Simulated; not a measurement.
A rate constant, worked out

An elementary step of C$_{3}$H$_{7}$F, singlet (C₃H₇F (CC(C)F) → C₃H₆ (C=CC) + HF; F–C, C–H broken or loosened, F–H formed or tightened). The start structure is the reactant molecule, and the electronic barrier above it is 2.634 eV by CCSD(T) at an estimated basis limit (MP2 extrapolated from triple and quadruple zeta, plus CCSD(T) − MP2 in triple zeta). Basis: def2-TZVPP and def2-QZVPP; cores frozen in the correlated methods. Extrapolation: Hartree–Fock as exp(−7.88 √X), correlation as X^−2.97. Harmonic wavenumbers at PBE0-D4/def2-TZVP, in cm⁻¹:

Start: 213, 255, 352, 412, 477, 838, 928, 940, 965, 1159, 1173, 1198, 1369, 1370, 1407, 1409, 1472, 1475, 1482, 1501, 3044, 3053, 3057, 3130, 3138, 3141, 3143.

Saddle: 1657i, 201, 264, 389, 501, 515, 553, 887, 920, 948, 993, 1083, 1212, 1279, 1294, 1383, 1430, 1452, 1483, 1541, 1686, 3040, 3128, 3149, 3175, 3204, 3246.

Work out the transition-state-theory rate constant at 900 K from these numbers alone (harmonic vibrations; rotation, path degeneracy and anharmonicity left out), and the Wigner tunnelling factor. Use 1 cm⁻¹ = 1.2398 × 10⁻⁴ eV and k_B = 8.617 × 10⁻⁵ eV/K.

Zero-point energies, half the sums: start 42101/2 cm⁻¹ = 2.6099 eV; saddle, real modes only, 38956/2 cm⁻¹ = 2.4150 eV.
Barrier with zero-point energy: 2.634 + 2.4150 − 2.6099 = 2.4391 eV.
k_BT = 0.07756 eV, so the barrier is 31.45 k_BT.
Vibrational partition functions from the zero-point level, ln q = −Σ ln(1 − exp(−hν/k_BT)): start 6.989, saddle 7.096.
k = (k_BT/h) exp(ln q‡ − ln q) exp(−E0/k_BT), with log₁₀(k_BT/h in s⁻¹) = 13.27: log₁₀ k = 13.27 + (0.107 − 31.45)/2.3026 = -0.34, so k ≈ 5 × 10^(-1) s⁻¹.
Wigner factor: 1 + (hν‡/k_BT)²/24 = 1 + (2.65)²/24 = 1.29. A change of 1 kcal/mol (0.043 eV) in the barrier would change k by a factor of 1.7 at this temperature.

T1 diagnostic: at most 0.019.

For scale, one of the runs: CCSD(T)/def2-TZVPP, 222 basis functions, launched by `dft run in.yaml --threads 4 --pin off --events-out ev --progress --plain --max-ram 9574MiB`. Hardware: 4 CPU threads of an Intel Xeon Platinum 8259CL, shared host. Wall time 50 s; peak host memory 3.8 GiB.
